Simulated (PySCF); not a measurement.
# How the numerical set-up moves the result for BS

Aim: see how much the energy and properties of BS depend on the numerical set-up.

The runs use PySCF 2.14.0; each script names its method and basis.

3 further runs of the same task are left out: 3 that didn't finish.

**1. The starting structure**

BS: 2 atoms, charge 0, spin multiplicity 2.

Bond lengths: B1–S2 1.701 Å.

**2. The run that the others are compared with**

The input, input.py:

```python
from pyscf import gto, scf, mp

mol = gto.M(
    atom='B 0 0 0; S 0 0 1.701',
    basis='sto-3g',
    charge=0,
    spin=1,
    verbose=4,
)
mf = scf.UHF(mol)
mf.kernel()
mp.MP2(mf, frozen=6).kernel()
mf.dip_moment()
print('orbital energies (hartree):', [e[max(0, n-3):n+3].round(4) for e, n in zip(mf.mo_energy, mol.nelec)])
```

Launch:

```
$ OMP_NUM_THREADS=1 python input.py
```

Its log is not repeated here.

Base result: E(SCF) = -417.451946 Eh, 14 cycles, E(MP2) − E(SCF) = -0.07628 Eh, ⟨S²⟩ = 1.171, μ = 0.94 D (of the SCF density).

⟨S²⟩ = 1.17 against 0.75 for a pure state: the determinant is spin-contaminated. The bond length is a typed value, not an optimised one.

**3. Density fitting def2-universal-jkfit**

Edit 1 changes density fitting: none → def2-universal-jkfit.

input.py, as its differences from that of step 2:

```diff
@@ -10,2 +10,3 @@
 mf = scf.UHF(mol)
+mf = mf.density_fit(auxbasis='def2-universal-jkfit')
 mf.kernel()
```

Launch:

```
$ OMP_NUM_THREADS=1 python input.py
```

Output:

```text
PySCF version 2.14.0

[INPUT] verbose = 4
[INPUT] num. atoms = 2
[INPUT] num. electrons = 21
[INPUT] charge = 0
[INPUT] spin (= nelec alpha-beta = 2S) = 1
[INPUT] symmetry False subgroup None
[INPUT] Mole.unit = angstrom
[INPUT] Symbol           X                Y                Z      unit          X                Y                Z       unit  Magmom
[INPUT]  1 B      0.000000000000   0.000000000000   0.000000000000 AA    0.000000000000   0.000000000000   0.000000000000 Bohr   0.0
[INPUT]  2 S      0.000000000000   0.000000000000   1.701000000000 AA    0.000000000000   0.000000000000   3.214424137885 Bohr   0.0

nuclear repulsion = 24.8878170920635
number of shells = 8
number of NR pGTOs = 42
number of NR cGTOs = 14
basis = sto-3g
ecp = {}

******** <class 'pyscf.df.df_jk.DFUHF'> ********
method = DFUHF
initial guess = minao
damping factor = 0
level_shift factor = 0
DIIS = <class 'pyscf.scf.diis.CDIIS'>
diis_start_cycle = 1
diis_space = 8
diis_damp = 0
SCF conv_tol = 1e-09
SCF conv_tol_grad = None
SCF max_cycles = 50
direct_scf = False
number electrons alpha = 11  beta = 10
Set gradient conv threshold to 3.16228e-05
******** <class 'pyscf.df.df.DF'> ********
auxbasis = def2-universal-jkfit
init E= -417.172293234277
[... the frontier-level lines of each cycle are left out ...]

cycle= 1 E= -417.320335881544  delta_E= -0.148  |g|= 0.329  |ddm|= 1.44
cycle= 2 E= -417.330813138181  delta_E= -0.0105  |g|= 0.374  |ddm|= 1.08
cycle= 3 E= -417.435249955326  delta_E= -0.104  |g|= 0.0442  |ddm|= 0.512
cycle= 4 E= -417.440824693913  delta_E= -0.00557  |g|= 0.0235  |ddm|= 0.168
cycle= 5 E= -417.443772059198  delta_E= -0.00295  |g|= 0.0189  |ddm|= 0.132
cycle= 6 E= -417.445498075954  delta_E= -0.00173  |g|= 0.0174  |ddm|= 0.0902
cycle= 7 E= -417.449761148153  delta_E= -0.00426  |g|= 0.0145  |ddm|= 0.255
cycle= 8 E= -417.451684959854  delta_E= -0.00192  |g|= 0.0199  |ddm|= 0.392
cycle= 9 E= -417.451706240917  delta_E= -2.13e-05  |g|= 0.00725  |ddm|= 0.219
cycle= 10 E= -417.45216547423  delta_E= -0.000459  |g|= 0.00637  |ddm|= 0.177
cycle= 11 E= -417.452237885094  delta_E= -7.24e-05  |g|= 0.00125  |ddm|= 0.0258
cycle= 12 E= -417.452246075221  delta_E= -8.19e-06  |g|= 0.000171  |ddm|= 0.0141
cycle= 13 E= -417.452246119151  delta_E= -4.39e-08  |g|= 4.04e-05  |ddm|= 0.000846
cycle= 14 E= -417.452246118523  delta_E= 6.28e-10  |g|= 2.65e-05  |ddm|= 0.000181
Extra cycle  E= -417.452246119241  delta_E= -7.19e-10  |g|= 2.11e-05  |ddm|= 7.43e-05
converged SCF energy = -417.452246119241  <S^2> = 1.171015  2S+1 = 2.3841267

******** <class 'pyscf.mp.dfump2.DFUMP2'> ********
nocc = (np.int64(5), np.int64(4)), nmo = (8, 8)
frozen orbitals 6
E(DFUMP2) = -417.52852510135  E_corr = -0.0762789821085813
E(SCS-DFUMP2) = -417.521208319421  E_corr = -0.068962200179269
E_corr(same-spin) = -0.0260452827127252
E_corr(oppo-spin) = -0.0502336993958561
Dipole moment(X, Y, Z, Debye):  0.00000,  0.00000, -0.94213
orbital energies (hartree): [array([-0.3254, -0.2499, -0.2499,  0.24  ,  0.24  ,  0.6827]), array([-0.3989, -0.3082, -0.3082,  0.2443,  0.3806,  0.3806])]
```

Wall time 1 s (1 thread of Intel Xeon Platinum 8175M at 2.50GHz, shared host).

Result: E(SCF) = -417.452246 Eh (-0.0082 eV from the base), 14 cycles, E(MP2) − E(SCF) = -0.07628 Eh, ⟨S²⟩ = 1.171, μ = 0.94 D (of the SCF density).

**4. Density fitting cc-pvdz-jkfit**

Edit 2 changes density fitting: none → cc-pvdz-jkfit.

input.py, as its differences from that of step 2:

```diff
@@ -10,2 +10,3 @@
 mf = scf.UHF(mol)
+mf = mf.density_fit(auxbasis='cc-pvdz-jkfit')
 mf.kernel()
```

Launch:

```
$ OMP_NUM_THREADS=1 python input.py
```

Output:

```text
PySCF version 2.14.0

[INPUT] verbose = 4
[INPUT] num. atoms = 2
[INPUT] num. electrons = 21
[INPUT] charge = 0
[INPUT] spin (= nelec alpha-beta = 2S) = 1
[INPUT] symmetry False subgroup None
[INPUT] Mole.unit = angstrom
[INPUT] Symbol           X                Y                Z      unit          X                Y                Z       unit  Magmom
[INPUT]  1 B      0.000000000000   0.000000000000   0.000000000000 AA    0.000000000000   0.000000000000   0.000000000000 Bohr   0.0
[INPUT]  2 S      0.000000000000   0.000000000000   1.701000000000 AA    0.000000000000   0.000000000000   3.214424137885 Bohr   0.0

nuclear repulsion = 24.8878170920635
number of shells = 8
number of NR pGTOs = 42
number of NR cGTOs = 14
basis = sto-3g
ecp = {}

******** <class 'pyscf.df.df_jk.DFUHF'> ********
method = DFUHF
initial guess = minao
damping factor = 0
level_shift factor = 0
DIIS = <class 'pyscf.scf.diis.CDIIS'>
diis_start_cycle = 1
diis_space = 8
diis_damp = 0
SCF conv_tol = 1e-09
SCF conv_tol_grad = None
SCF max_cycles = 50
direct_scf = False
number electrons alpha = 11  beta = 10
Set gradient conv threshold to 3.16228e-05
******** <class 'pyscf.df.df.DF'> ********
auxbasis = cc-pvdz-jkfit
init E= -417.171882317538
[... the frontier-level lines of each cycle are left out ...]

cycle= 1 E= -417.31986754968  delta_E= -0.148  |g|= 0.329  |ddm|= 1.44
cycle= 2 E= -417.330369773142  delta_E= -0.0105  |g|= 0.373  |ddm|= 1.08
cycle= 3 E= -417.434761492393  delta_E= -0.104  |g|= 0.0441  |ddm|= 0.511
cycle= 4 E= -417.440329050587  delta_E= -0.00557  |g|= 0.0235  |ddm|= 0.168
cycle= 5 E= -417.443270787545  delta_E= -0.00294  |g|= 0.0189  |ddm|= 0.132
cycle= 6 E= -417.444993886279  delta_E= -0.00172  |g|= 0.0173  |ddm|= 0.0901
cycle= 7 E= -417.449240031558  delta_E= -0.00425  |g|= 0.0145  |ddm|= 0.254
cycle= 8 E= -417.451165647954  delta_E= -0.00193  |g|= 0.02  |ddm|= 0.394
cycle= 9 E= -417.451206540369  delta_E= -4.09e-05  |g|= 0.00714  |ddm|= 0.219
cycle= 10 E= -417.451655150368  delta_E= -0.000449  |g|= 0.00641  |ddm|= 0.177
cycle= 11 E= -417.451728562717  delta_E= -7.34e-05  |g|= 0.00127  |ddm|= 0.0259
cycle= 12 E= -417.451736960297  delta_E= -8.4e-06  |g|= 0.000175  |ddm|= 0.0143
cycle= 13 E= -417.451737006128  delta_E= -4.58e-08  |g|= 3.93e-05  |ddm|= 0.000854
cycle= 14 E= -417.451737005422  delta_E= 7.06e-10  |g|= 2.64e-05  |ddm|= 0.000189
Extra cycle  E= -417.451737006131  delta_E= -7.09e-10  |g|= 2.1e-05  |ddm|= 7.39e-05
converged SCF energy = -417.451737006131  <S^2> = 1.170824  2S+1 = 2.3839664

******** <class 'pyscf.mp.dfump2.DFUMP2'> ********
nocc = (np.int64(5), np.int64(4)), nmo = (8, 8)
frozen orbitals 6
E(DFUMP2) = -417.528025770701  E_corr = -0.0762887645700526
E(SCS-DFUMP2) = -417.520702182351  E_corr = -0.0689651762196658
E_corr(same-spin) = -0.0260553937666123
E_corr(oppo-spin) = -0.0502333708034403
Dipole moment(X, Y, Z, Debye):  0.00000,  0.00000, -0.94388
orbital energies (hartree): [array([-0.3254, -0.2498, -0.2498,  0.24  ,  0.24  ,  0.6827]), array([-0.3988, -0.3081, -0.3081,  0.2443,  0.3806,  0.3806])]
```

Wall time 1.1 s (1 thread of Intel Xeon Platinum 8175M at 2.50GHz, shared host).

Result: E(SCF) = -417.451737 Eh (+0.0057 eV from the base), 14 cycles, E(MP2) − E(SCF) = -0.07629 Eh, ⟨S²⟩ = 1.171, μ = 0.94 D (of the SCF density).

**5. Cartesian functions on**

Edit 3 changes Cartesian functions: off → on.

input.py, as its differences from that of step 2:

```diff
@@ -7,2 +7,3 @@
     spin=1,
+    cart=True,
     verbose=4,
```

Launch:

```
$ OMP_NUM_THREADS=1 python input.py
```

Output:

```text
PySCF version 2.14.0

[INPUT] verbose = 4
[INPUT] num. atoms = 2
[INPUT] num. electrons = 21
[INPUT] charge = 0
[INPUT] spin (= nelec alpha-beta = 2S) = 1
[INPUT] symmetry False subgroup None
[INPUT] Mole.unit = angstrom
[INPUT] Cartesian GTO integrals (6d 10f)
[INPUT] Symbol           X                Y                Z      unit          X                Y                Z       unit  Magmom
[INPUT]  1 B      0.000000000000   0.000000000000   0.000000000000 AA    0.000000000000   0.000000000000   0.000000000000 Bohr   0.0
[INPUT]  2 S      0.000000000000   0.000000000000   1.701000000000 AA    0.000000000000   0.000000000000   3.214424137885 Bohr   0.0

nuclear repulsion = 24.8878170920635
number of shells = 8
number of NR pGTOs = 42
number of NR cGTOs = 14
basis = sto-3g
ecp = {}

******** <class 'pyscf.scf.uhf.UHF'> ********
method = UHF
initial guess = minao
damping factor = 0
level_shift factor = 0
DIIS = <class 'pyscf.scf.diis.CDIIS'>
diis_start_cycle = 1
diis_space = 8
diis_damp = 0
SCF conv_tol = 1e-09
SCF conv_tol_grad = None
SCF max_cycles = 50
direct_scf = True
direct_scf_tol = 1e-13
number electrons alpha = 11  beta = 10
Set gradient conv threshold to 3.16228e-05
init E= -417.171980220638
[... the frontier-level lines of each cycle are left out ...]

cycle= 1 E= -417.32002559621  delta_E= -0.148  |g|= 0.329  |ddm|= 1.44
cycle= 2 E= -417.330497931158  delta_E= -0.0105  |g|= 0.374  |ddm|= 1.08
cycle= 3 E= -417.434946866662  delta_E= -0.104  |g|= 0.0442  |ddm|= 0.512
cycle= 4 E= -417.440522685762  delta_E= -0.00558  |g|= 0.0235  |ddm|= 0.168
cycle= 5 E= -417.443470776971  delta_E= -0.00295  |g|= 0.0189  |ddm|= 0.132
cycle= 6 E= -417.445197140527  delta_E= -0.00173  |g|= 0.0174  |ddm|= 0.0902
cycle= 7 E= -417.449462008749  delta_E= -0.00426  |g|= 0.0145  |ddm|= 0.255
cycle= 8 E= -417.451385567041  delta_E= -0.00192  |g|= 0.0199  |ddm|= 0.392
cycle= 9 E= -417.451405150547  delta_E= -1.96e-05  |g|= 0.00726  |ddm|= 0.219
cycle= 10 E= -417.451865530069  delta_E= -0.00046  |g|= 0.00636  |ddm|= 0.177
cycle= 11 E= -417.451937812691  delta_E= -7.23e-05  |g|= 0.00125  |ddm|= 0.0257
cycle= 12 E= -417.451945979174  delta_E= -8.17e-06  |g|= 0.000171  |ddm|= 0.0141
cycle= 13 E= -417.45194602293  delta_E= -4.38e-08  |g|= 4.06e-05  |ddm|= 0.000846
cycle= 14 E= -417.451946022314  delta_E= 6.16e-10  |g|= 2.65e-05  |ddm|= 0.000179
Extra cycle  E= -417.451946023034  delta_E= -7.2e-10  |g|= 2.11e-05  |ddm|= 7.44e-05
converged SCF energy = -417.451946023034  <S^2> = 1.1710433  2S+1 = 2.3841504

******** <class 'pyscf.mp.ump2.UMP2'> ********
nocc = (np.int64(5), np.int64(4)), nmo = (8, 8)
frozen orbitals 6
E(UMP2) = -417.528222741928  E_corr = -0.0762767188932576
E(SCS-UMP2) = -417.520906461111  E_corr = -0.0689604380766686
E_corr(same-spin) = -0.0260441822252775
E_corr(oppo-spin) = -0.0502325366679801
Dipole moment(X, Y, Z, Debye): -0.00000, -0.00000, -0.94208
orbital energies (hartree): [array([-0.3254, -0.25  , -0.25  ,  0.24  ,  0.24  ,  0.6827]), array([-0.3989, -0.3082, -0.3082,  0.2443,  0.3806,  0.3806])]
```

Wall time 1.2 s (1 thread of Intel Xeon Platinum 8175M at 2.50GHz, shared host).

Result: E(SCF) = -417.451946 Eh (no change), 14 cycles, E(MP2) − E(SCF) = -0.07628 Eh, ⟨S²⟩ = 1.171, μ = 0.94 D (of the SCF density).

**6. 6-31g***

Edit 4 changes basis set: sto-3g → 6-31g*.

input.py, as its differences from that of step 2:

```diff
@@ -4,3 +4,3 @@
     atom='B 0 0 0; S 0 0 1.701',
-    basis='sto-3g',
+    basis='6-31g*',
     charge=0,
```

Launch:

```
$ OMP_NUM_THREADS=1 python input.py
```

Output:

```text
PySCF version 2.14.0

[INPUT] verbose = 4
[INPUT] num. atoms = 2
[INPUT] num. electrons = 21
[INPUT] charge = 0
[INPUT] spin (= nelec alpha-beta = 2S) = 1
[INPUT] symmetry False subgroup None
[INPUT] Mole.unit = angstrom
[INPUT] Symbol           X                Y                Z      unit          X                Y                Z       unit  Magmom
[INPUT]  1 B      0.000000000000   0.000000000000   0.000000000000 AA    0.000000000000   0.000000000000   0.000000000000 Bohr   0.0
[INPUT]  2 S      0.000000000000   0.000000000000   1.701000000000 AA    0.000000000000   0.000000000000   3.214424137885 Bohr   0.0

nuclear repulsion = 24.8878170920635
number of shells = 14
number of NR pGTOs = 78
number of NR cGTOs = 32
basis = 6-31g*
ecp = {}

******** <class 'pyscf.scf.uhf.UHF'> ********
method = UHF
initial guess = minao
damping factor = 0
level_shift factor = 0
DIIS = <class 'pyscf.scf.diis.CDIIS'>
diis_start_cycle = 1
diis_space = 8
diis_damp = 0
SCF conv_tol = 1e-09
SCF conv_tol_grad = None
SCF max_cycles = 50
direct_scf = True
direct_scf_tol = 1e-13
number electrons alpha = 11  beta = 10
Set gradient conv threshold to 3.16228e-05
init E= -422.139527689455
[... the frontier-level lines of each cycle are left out ...]

cycle= 1 E= -422.054573051449  delta_E= 0.085  |g|= 0.265  |ddm|= 1.08
cycle= 2 E= -422.097894473205  delta_E= -0.0433  |g|= 0.206  |ddm|= 0.721
cycle= 3 E= -422.130602999929  delta_E= -0.0327  |g|= 0.0446  |ddm|= 0.245
cycle= 4 E= -422.13581610404  delta_E= -0.00521  |g|= 0.0196  |ddm|= 0.154
cycle= 5 E= -422.137168967985  delta_E= -0.00135  |g|= 0.0131  |ddm|= 0.0602
cycle= 6 E= -422.138045594214  delta_E= -0.000877  |g|= 0.00889  |ddm|= 0.0582
cycle= 7 E= -422.138593064155  delta_E= -0.000547  |g|= 0.00679  |ddm|= 0.0482
cycle= 8 E= -422.13917810238  delta_E= -0.000585  |g|= 0.00373  |ddm|= 0.07
cycle= 9 E= -422.139389052887  delta_E= -0.000211  |g|= 0.00168  |ddm|= 0.0632
cycle= 10 E= -422.139395179094  delta_E= -6.13e-06  |g|= 0.000486  |ddm|= 0.00781
cycle= 11 E= -422.139395999014  delta_E= -8.2e-07  |g|= 0.000178  |ddm|= 0.00264
cycle= 12 E= -422.13939612899  delta_E= -1.3e-07  |g|= 4.72e-05  |ddm|= 0.00169
cycle= 13 E= -422.139396132816  delta_E= -3.83e-09  |g|= 1.46e-05  |ddm|= 0.000184
cycle= 14 E= -422.139396133274  delta_E= -4.58e-10  |g|= 2.87e-06  |ddm|= 8.41e-05
Extra cycle  E= -422.139396133285  delta_E= -1.12e-11  |g|= 1.37e-06  |ddm|= 5.62e-06
converged SCF energy = -422.139396133285  <S^2> = 0.87863924  2S+1 = 2.1247487

******** <class 'pyscf.mp.ump2.UMP2'> ********
nocc = (np.int64(5), np.int64(4)), nmo = (26, 26)
frozen orbitals 6
E(UMP2) = -422.312910588467  E_corr = -0.173514455181656
E(SCS-UMP2) = -422.305882085449  E_corr = -0.166485952163797
E_corr(same-spin) = -0.0481516085240654
E_corr(oppo-spin) = -0.125362846657591
Dipole moment(X, Y, Z, Debye): -0.00000, -0.00000, -1.93700
orbital energies (hartree): [array([-0.4614, -0.3876, -0.3876,  0.0551,  0.0551,  0.2697]), array([-0.5338, -0.4089, -0.4089,  0.0219,  0.1211,  0.1211])]
```

It took 1.3 s on 1 thread of Intel Xeon Platinum 8175M at 2.50GHz, shared host.

This run: E(SCF) = -422.139396 Eh (-127.5520 eV from the base), 14 cycles, E(MP2) − E(SCF) = -0.17351 Eh, ⟨S²⟩ = 0.879, μ = 1.94 D (of the SCF density).

**7. All runs together**

```csv
run,E(SCF) (hartree),from base (eV),cycles,"gap, α spin (eV)",SCF dipole (D),functions,after the SCF
base,-417.451946,0,14,13.33,0.94,14,"MP2 correlation -2.076 eV, core frozen"
density fitting def2-universal-jkfit,-417.452246,-0.0082,14,13.33,0.94,14,"MP2 correlation -2.076 eV, core frozen"
density fitting cc-pvdz-jkfit,-417.451737,+0.0057,14,13.33,0.94,14,"MP2 correlation -2.076 eV, core frozen"
Cartesian functions on,-417.451946,0.0000,14,13.33,0.94,14,"MP2 correlation -2.076 eV, core frozen"
6-31g*,-422.139396,-127.5520,14,12.05,1.94,32,"MP2 correlation -4.722 eV, core frozen"
```

Wall time on 1 thread of Intel Xeon Platinum 8175M at 2.50GHz, shared host, start-up included: base 1.4 s; density fitting def2-universal-jkfit 1 s; density fitting cc-pvdz-jkfit 1.1 s; Cartesian functions on 1.2 s; 6-31g* 1.3 s.

What this shows: The SCF energy stays the same, to the digits that matter, with Cartesian functions on. The basis has no d shells, so the Cartesian switch can't act. Of the runs whose energies can be compared, “6-31g*” moves the SCF energy most (-127.552 eV). 6-31g* (32 functions) gives an energy 127.55 eV lower than sto-3g (14).
